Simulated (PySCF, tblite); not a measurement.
# COP−: changes of charge, part 3 of 3

tblite 0.8.0 and PySCF 2.14.0. Atoms count from 0. Earlier steps stand in the parts before.

## (22) Single point (COP−): wavefunction

Geometry: PBE0-D3(BJ)/ma-def2-SVP, that of another charge or spin state.

The job: settings as JSON, then the geometry in Å.

```
{"job": {"kind": "sp", "xc": "MP2", "basis": "ma-def2-TZVP", "grid": 2}, "charge": -1, "multiplicity": 1}
O     -1.313268     0.143695    -0.025752
C     -0.152995     0.105814    -0.015940
P      1.510792     0.051539    -0.003716
```

With the program's defaults for keys left out, this is: wavefunction single point, frozen core, gas phase.

Output:

```text
final grid: 34344 points
cycle   1  E = -453.4670613648  dE =  3.361e-01  |g| = 5.504e-01  |ddm| = 1.557e+00
cycle   2  E = -453.5053856572  dE = -3.832e-02  |g| = 4.089e-01  |ddm| = 6.157e-01
cycle   3  E = -453.5352768871  dE = -2.989e-02  |g| = 4.613e-02  |ddm| = 2.052e-01
cycle   4  E = -453.5360828847  dE = -8.060e-04  |g| = 1.343e-02  |ddm| = 6.831e-02
cycle   5  E = -453.5361567409  dE = -7.386e-05  |g| = 5.138e-03  |ddm| = 2.097e-02
cycle   6  E = -453.5361671340  dE = -1.039e-05  |g| = 2.295e-03  |ddm| = 6.945e-03
cycle   7  E = -453.5361696367  dE = -2.503e-06  |g| = 5.654e-04  |ddm| = 3.938e-03
cycle   8  E = -453.5361700516  dE = -4.149e-07  |g| = 2.235e-04  |ddm| = 2.219e-03
cycle   9  E = -453.5361700914  dE = -3.975e-08  |g| = 3.516e-05  |ddm| = 9.606e-04
cycle  10  E = -453.5361700926  dE = -1.235e-09  |g| = 8.745e-06  |ddm| = 2.192e-04
converged SCF energy = -453.5361700926
E(HF, exact integrals) = -453.5362912455
E(MP2) = -454.0686396612
```

Wall time 3.1 s (1 thread of Arm Neoverse N1, shared host); peak memory 0.49 GiB.

## (23) Single point (COP radical, O=C=[P]): wavefunction

Geometry: PBE0-D3(BJ)/ma-def2-SVP.

The job: settings as JSON, then the geometry in Å.

```
{"job": {"kind": "sp", "xc": "MP2", "basis": "ma-def2-TZVP", "grid": 2}, "charge": 0, "multiplicity": 2}
O     -1.313268     0.143695    -0.025752
C     -0.152995     0.105814    -0.015940
P      1.510792     0.051539    -0.003716
```

Method: wavefunction single point, frozen core, gas phase.

Output:

```text
final grid: 34344 points
cycle   1  E = -453.4787635474  dE = -3.592e-02  |g| = 8.459e-02  |ddm| = 3.606e-01
cycle   2  E = -453.4820380362  dE = -3.274e-03  |g| = 5.288e-02  |ddm| = 1.322e-01
cycle   3  E = -453.4833237912  dE = -1.286e-03  |g| = 1.992e-02  |ddm| = 3.378e-02
cycle   4  E = -453.4837690670  dE = -4.453e-04  |g| = 1.092e-02  |ddm| = 2.225e-02
cycle   5  E = -453.4841289809  dE = -3.599e-04  |g| = 6.735e-03  |ddm| = 2.783e-02
cycle   6  E = -453.4843152741  dE = -1.863e-04  |g| = 4.657e-03  |ddm| = 1.991e-02
cycle   7  E = -453.4844043698  dE = -8.910e-05  |g| = 3.064e-03  |ddm| = 1.285e-02
cycle   8  E = -453.4844626218  dE = -5.825e-05  |g| = 1.966e-03  |ddm| = 1.221e-02
cycle   9  E = -453.4844911987  dE = -2.858e-05  |g| = 1.002e-03  |ddm| = 1.086e-02
cycle  10  E = -453.4844985750  dE = -7.376e-06  |g| = 6.219e-04  |ddm| = 5.164e-03
cycle  11  E = -453.4845012758  dE = -2.701e-06  |g| = 4.635e-04  |ddm| = 2.852e-03
cycle  12  E = -453.4845029871  dE = -1.711e-06  |g| = 3.633e-04  |ddm| = 2.317e-03
cycle  13  E = -453.4845043595  dE = -1.372e-06  |g| = 2.917e-04  |ddm| = 2.315e-03
cycle  14  E = -453.4845057311  dE = -1.372e-06  |g| = 2.099e-04  |ddm| = 3.051e-03
cycle  15  E = -453.4845066865  dE = -9.553e-07  |g| = 1.000e-04  |ddm| = 3.783e-03
cycle  16  E = -453.4845068399  dE = -1.534e-07  |g| = 3.176e-05  |ddm| = 1.803e-03
cycle  17  E = -453.4845068456  dE = -5.699e-09  |g| = 1.198e-05  |ddm| = 3.354e-04
converged SCF energy = -453.4845068456
E(HF, exact integrals) = -453.4846108345
E(MP2) = -453.9715347484
```

Run time: 6.2 s. Hardware: 1 thread of Arm Neoverse N1, shared host; peak memory 0.49 GiB.

## (24) Changes of charge: MP2/ma-def2-TZVP

This step combines the energies above: geometries from PBE0-D3(BJ)/ma-def2-SVP, zero-point and thermal terms from PBE0-D3(BJ)/ma-def2-SVP.

The job: settings as JSON, then the geometry in Å.

```
{"job": {"kind": "rx", "dirs": [1], "geom": {"xc": "PBE0", "basis": "ma-def2-SVP", "d3": "d3bj", "grid": 1}, "hess": 1, "level": {"xc": "MP2", "basis": "ma-def2-TZVP"}}, "charge": -1, "multiplicity": 1}
O     -1.331902     0.145999    -0.012041
C     -0.135620     0.106484    -0.007455
P      1.489369     0.052817    -0.001218
```

Output (the driver's rows laid out field by field):

```text
ionisation and electron attachment, MP2/ma-def2-TZVP // PBE0-D3(BJ)/ma-def2-SVP

row 1
  change                  oxidation
  charge                  0
  multiplicity            2
  vertical_ev             2.9092
  vertical_s2             0.835
  formula                 COP
  smiles                  O=C=[P]
  kept                    yes
  pieces                  1
  point_group             Cinfv
  adiabatic_electronic_ev 2.7649
  adiabatic_ev            2.7609
  free_energy_ev          2.7407
  s2                      0.796
  bonds_moved             1 2 1.626 1.665; 0 1 1.197 1.161
  spin_on                 2 P 0.906; 0 O 0.249; 1 C -0.155
  charge_moved            2 P 0.647; 0 O 0.257; 1 C 0.096
  vertical_back_ev        2.6424
  relaxation_parent_ev    0.1226
  relaxation_ion_ev       0.1443
  reorganisation_ev       0.2669
```

Wall time 19 s (1 thread of Arm Neoverse N1, shared host); peak memory 0.49 GiB.

Energy taken up on oxidation, or given off on reduction (eV; adiabatic with zero-point energy):

| change | product | vertical | adiabatic | free energy | reorganisation | ⟨S²⟩ |
| --- | --- | --- | --- | --- | --- | --- |
| oxidation (multiplicity 2) | O=C=[P] | 2.91 | 2.76 | 2.74 | 0.27 | 0.80 |

On oxidation to multiplicity 2 charge changes most on P2 (+0.65 e), O0 (+0.26 e), C1 (+0.10 e); the spin sits on P2 (0.91), O0 (0.25), C1 (-0.15); the bond C1–P2 goes from 1.626 to 1.665 Å.

## (25) Single point (COP−): HF/ma-def2-TZVP

Geometry: PBE0-D3(BJ)/ma-def2-SVP.

The job: settings as JSON, then the geometry in Å.

```
{"job": {"kind": "sp", "xc": "HF", "basis": "ma-def2-TZVP", "grid": 2}, "charge": -1, "multiplicity": 1}
O     -1.331902     0.145999    -0.012041
C     -0.135620     0.106484    -0.007455
P      1.489369     0.052817    -0.001218
```

Output:

```text
final grid: 34344 points
cycle   1  E = -453.4659481455  dE =  2.965e-01  |g| = 5.591e-01  |ddm| = 1.550e+00
cycle   2  E = -453.5016297742  dE = -3.568e-02  |g| = 4.359e-01  |ddm| = 6.050e-01
cycle   3  E = -453.5349165178  dE = -3.329e-02  |g| = 4.747e-02  |ddm| = 2.117e-01
cycle   4  E = -453.5357227938  dE = -8.063e-04  |g| = 1.650e-02  |ddm| = 6.799e-02
cycle   5  E = -453.5358119622  dE = -8.917e-05  |g| = 6.446e-03  |ddm| = 2.252e-02
cycle   6  E = -453.5358263769  dE = -1.441e-05  |g| = 1.996e-03  |ddm| = 7.445e-03
cycle   7  E = -453.5358283482  dE = -1.971e-06  |g| = 4.813e-04  |ddm| = 3.521e-03
cycle   8  E = -453.5358286340  dE = -2.858e-07  |g| = 1.932e-04  |ddm| = 1.805e-03
cycle   9  E = -453.5358286644  dE = -3.047e-08  |g| = 3.378e-05  |ddm| = 7.909e-04
cycle  10  E = -453.5358286656  dE = -1.129e-09  |g| = 8.145e-06  |ddm| = 2.077e-04
converged SCF energy = -453.5358286656
```

Run time: 0.61 s. Hardware: 1 thread of Arm Neoverse N1, shared host.

## (26) Single point (COP radical): HF/ma-def2-TZVP

Geometry: PBE0-D3(BJ)/ma-def2-SVP, that of another charge or spin state.

The job: settings as JSON, then the geometry in Å.

```
{"job": {"kind": "sp", "xc": "HF", "basis": "ma-def2-TZVP", "grid": 2}, "charge": 0, "multiplicity": 2}
O     -1.331902     0.145999    -0.012041
C     -0.135620     0.106484    -0.007455
P      1.489369     0.052817    -0.001218
```

Output:

```text
final grid: 34344 points
cycle   1  E = -453.4712456292  dE = -3.571e-02  |g| = 8.411e-02  |ddm| = 3.544e-01
cycle   2  E = -453.4746947393  dE = -3.449e-03  |g| = 4.988e-02  |ddm| = 1.318e-01
cycle   3  E = -453.4759843061  dE = -1.290e-03  |g| = 2.205e-02  |ddm| = 3.454e-02
cycle   4  E = -453.4765261607  dE = -5.419e-04  |g| = 1.306e-02  |ddm| = 2.240e-02
cycle   5  E = -453.4770705087  dE = -5.443e-04  |g| = 9.324e-03  |ddm| = 3.036e-02
cycle   6  E = -453.4774119450  dE = -3.414e-04  |g| = 7.132e-03  |ddm| = 2.262e-02
cycle   7  E = -453.4777259998  dE = -3.141e-04  |g| = 4.736e-03  |ddm| = 2.704e-02
cycle   8  E = -453.4779118928  dE = -1.859e-04  |g| = 2.876e-03  |ddm| = 2.499e-02
cycle   9  E = -453.4779810647  dE = -6.917e-05  |g| = 1.425e-03  |ddm| = 1.843e-02
cycle  10  E = -453.4779954936  dE = -1.443e-05  |g| = 9.715e-04  |ddm| = 6.801e-03
cycle  11  E = -453.4780021423  dE = -6.649e-06  |g| = 7.850e-04  |ddm| = 4.215e-03
cycle  12  E = -453.4780078626  dE = -5.720e-06  |g| = 6.412e-04  |ddm| = 4.349e-03
cycle  13  E = -453.4780130558  dE = -5.193e-06  |g| = 5.272e-04  |ddm| = 4.781e-03
cycle  14  E = -453.4780181712  dE = -5.115e-06  |g| = 4.011e-04  |ddm| = 6.078e-03
cycle  15  E = -453.4780224704  dE = -4.299e-06  |g| = 1.867e-04  |ddm| = 8.941e-03
cycle  16  E = -453.4780230735  dE = -6.031e-07  |g| = 7.191e-05  |ddm| = 3.776e-03
cycle  17  E = -453.4780231057  dE = -3.224e-08  |g| = 2.826e-05  |ddm| = 8.318e-04
cycle  18  E = -453.4780231073  dE = -1.518e-09  |g| = 1.444e-05  |ddm| = 1.397e-04
converged SCF energy = -453.4780231073
```

It took 1.2 s on 1 thread of Arm Neoverse N1, shared host.

## (27) Single point (COP−): HF/ma-def2-TZVP

Geometry: PBE0-D3(BJ)/ma-def2-SVP, that of another charge or spin state.

The job: settings as JSON, then the geometry in Å.

```
{"job": {"kind": "sp", "xc": "HF", "basis": "ma-def2-TZVP", "grid": 2}, "charge": -1, "multiplicity": 1}
O     -1.313268     0.143695    -0.025752
C     -0.152995     0.105814    -0.015940
P      1.510792     0.051539    -0.003716
```

Output:

```text
final grid: 34344 points
cycle   1  E = -453.4670613648  dE =  3.361e-01  |g| = 5.504e-01  |ddm| = 1.557e+00
cycle   2  E = -453.5053856572  dE = -3.832e-02  |g| = 4.089e-01  |ddm| = 6.157e-01
cycle   3  E = -453.5352768871  dE = -2.989e-02  |g| = 4.613e-02  |ddm| = 2.052e-01
cycle   4  E = -453.5360828847  dE = -8.060e-04  |g| = 1.343e-02  |ddm| = 6.831e-02
cycle   5  E = -453.5361567409  dE = -7.386e-05  |g| = 5.138e-03  |ddm| = 2.097e-02
cycle   6  E = -453.5361671340  dE = -1.039e-05  |g| = 2.295e-03  |ddm| = 6.945e-03
cycle   7  E = -453.5361696367  dE = -2.503e-06  |g| = 5.654e-04  |ddm| = 3.938e-03
cycle   8  E = -453.5361700516  dE = -4.149e-07  |g| = 2.235e-04  |ddm| = 2.219e-03
cycle   9  E = -453.5361700914  dE = -3.975e-08  |g| = 3.516e-05  |ddm| = 9.606e-04
cycle  10  E = -453.5361700926  dE = -1.235e-09  |g| = 8.745e-06  |ddm| = 2.192e-04
converged SCF energy = -453.5361700926
```

Run time: 0.6 s. Hardware: 1 thread of Arm Neoverse N1, shared host.

## (28) Single point (COP radical, O=C=[P]): HF/ma-def2-TZVP

Geometry: PBE0-D3(BJ)/ma-def2-SVP.

The job: settings as JSON, then the geometry in Å.

```
{"job": {"kind": "sp", "xc": "HF", "basis": "ma-def2-TZVP", "grid": 2}, "charge": 0, "multiplicity": 2}
O     -1.313268     0.143695    -0.025752
C     -0.152995     0.105814    -0.015940
P      1.510792     0.051539    -0.003716
```

Output:

```text
final grid: 34344 points
cycle   1  E = -453.4787635474  dE = -3.592e-02  |g| = 8.459e-02  |ddm| = 3.606e-01
cycle   2  E = -453.4820380362  dE = -3.274e-03  |g| = 5.288e-02  |ddm| = 1.322e-01
cycle   3  E = -453.4833237912  dE = -1.286e-03  |g| = 1.992e-02  |ddm| = 3.378e-02
cycle   4  E = -453.4837690670  dE = -4.453e-04  |g| = 1.092e-02  |ddm| = 2.225e-02
cycle   5  E = -453.4841289809  dE = -3.599e-04  |g| = 6.735e-03  |ddm| = 2.783e-02
cycle   6  E = -453.4843152741  dE = -1.863e-04  |g| = 4.657e-03  |ddm| = 1.991e-02
cycle   7  E = -453.4844043698  dE = -8.910e-05  |g| = 3.064e-03  |ddm| = 1.285e-02
cycle   8  E = -453.4844626218  dE = -5.825e-05  |g| = 1.966e-03  |ddm| = 1.221e-02
cycle   9  E = -453.4844911987  dE = -2.858e-05  |g| = 1.002e-03  |ddm| = 1.086e-02
cycle  10  E = -453.4844985750  dE = -7.376e-06  |g| = 6.219e-04  |ddm| = 5.164e-03
cycle  11  E = -453.4845012758  dE = -2.701e-06  |g| = 4.635e-04  |ddm| = 2.852e-03
cycle  12  E = -453.4845029871  dE = -1.711e-06  |g| = 3.633e-04  |ddm| = 2.317e-03
cycle  13  E = -453.4845043595  dE = -1.372e-06  |g| = 2.917e-04  |ddm| = 2.315e-03
cycle  14  E = -453.4845057311  dE = -1.372e-06  |g| = 2.099e-04  |ddm| = 3.051e-03
cycle  15  E = -453.4845066865  dE = -9.553e-07  |g| = 1.000e-04  |ddm| = 3.783e-03
cycle  16  E = -453.4845068399  dE = -1.534e-07  |g| = 3.176e-05  |ddm| = 1.803e-03
cycle  17  E = -453.4845068456  dE = -5.699e-09  |g| = 1.198e-05  |ddm| = 3.354e-04
converged SCF energy = -453.4845068456
```

It took 1.2 s on 1 thread of Arm Neoverse N1, shared host.

## (29) Changes of charge: HF/ma-def2-TZVP

This step combines the energies above: geometries from PBE0-D3(BJ)/ma-def2-SVP, zero-point and thermal terms from PBE0-D3(BJ)/ma-def2-SVP.

The job: settings as JSON, then the geometry in Å.

```
{"job": {"kind": "rx", "dirs": [1], "geom": {"xc": "PBE0", "basis": "ma-def2-SVP", "d3": "d3bj", "grid": 1}, "hess": 1, "level": {"xc": "HF", "basis": "ma-def2-TZVP"}}, "charge": -1, "multiplicity": 1}
O     -1.331902     0.145999    -0.012041
C     -0.135620     0.106484    -0.007455
P      1.489369     0.052817    -0.001218
```

Output (the driver's rows laid out field by field):

```text
ionisation and electron attachment, HF/ma-def2-TZVP // PBE0-D3(BJ)/ma-def2-SVP

row 1
  change                  oxidation
  charge                  0
  multiplicity            2
  vertical_ev             1.573
  vertical_s2             0.835
  formula                 COP
  smiles                  O=C=[P]
  kept                    yes
  pieces                  1
  point_group             Cinfv
  adiabatic_electronic_ev 1.3965
  adiabatic_ev            1.3925
  free_energy_ev          1.3723
  s2                      0.796
  bonds_moved             1 2 1.626 1.665; 0 1 1.197 1.161
  spin_on                 2 P 0.906; 0 O 0.249; 1 C -0.155
  charge_moved            2 P 0.647; 0 O 0.257; 1 C 0.096
  vertical_back_ev        1.4058
  relaxation_parent_ev    -0.0093
  relaxation_ion_ev       0.1764
  reorganisation_ev       0.1671
```

It took 3.8 s on 1 thread of Arm Neoverse N1, shared host.

Energy taken up on oxidation, or given off on reduction (eV; adiabatic with zero-point energy):

| change | product | vertical | adiabatic | free energy | reorganisation | ⟨S²⟩ |
| --- | --- | --- | --- | --- | --- | --- |
| oxidation (multiplicity 2) | O=C=[P] | 1.57 | 1.39 | 1.37 | 0.17 | 0.80 |

On oxidation to multiplicity 2 charge changes most on P2 (+0.65 e), O0 (+0.26 e), C1 (+0.10 e); the spin sits on P2 (0.91), O0 (0.25), C1 (-0.15); the bond C1–P2 goes from 1.626 to 1.665 Å.

## (30) Outcome

This closing draws on all 3 parts.

```
                                               quantity                                value
              strongest single infrared mode (GFN2-xTB)               2040 cm⁻¹, 1351 km/mol
                           zero-point energy (GFN2-xTB)                         5.4 kcal/mol
                                            point group                                Cinfv
                   rotational constants (main isotopes)                       5.73, 5.73 GHz
energy to remove an electron (PBE0-D3(BJ)/ma-def2-TZVP)  vertical 2.64 eV, adiabatic 2.56 eV
    energy to remove an electron (CCSD(T)/ma-def2-TZVP)  vertical 2.59 eV, adiabatic 2.52 eV
        energy to remove an electron (MP2/ma-def2-TZVP)  vertical 2.91 eV, adiabatic 2.76 eV
         energy to remove an electron (HF/ma-def2-TZVP)  vertical 1.57 eV, adiabatic 1.39 eV
```

All 4 modes are real, so the xTB geometry is a minimum. The strongest single mode, at 2040 cm⁻¹, moves mainly C1. GFN2-xTB is a fitted tight-binding method: band positions and strengths are rough. Its intensities can rank the bands wrongly. The optimisation took 3 steps and gained 0.051 eV; among the close pairs (by a distance rule), C1–P2 changed most, from 1.580 to 1.626 Å (PBE0/ma-def2-SVP). At PBE0-D3(BJ)/ma-def2-TZVP, relaxation with the zero-point term after oxidation moves the energy taken up from 2.64 eV (vertical) to 2.56 eV (adiabatic, with zero-point energy).
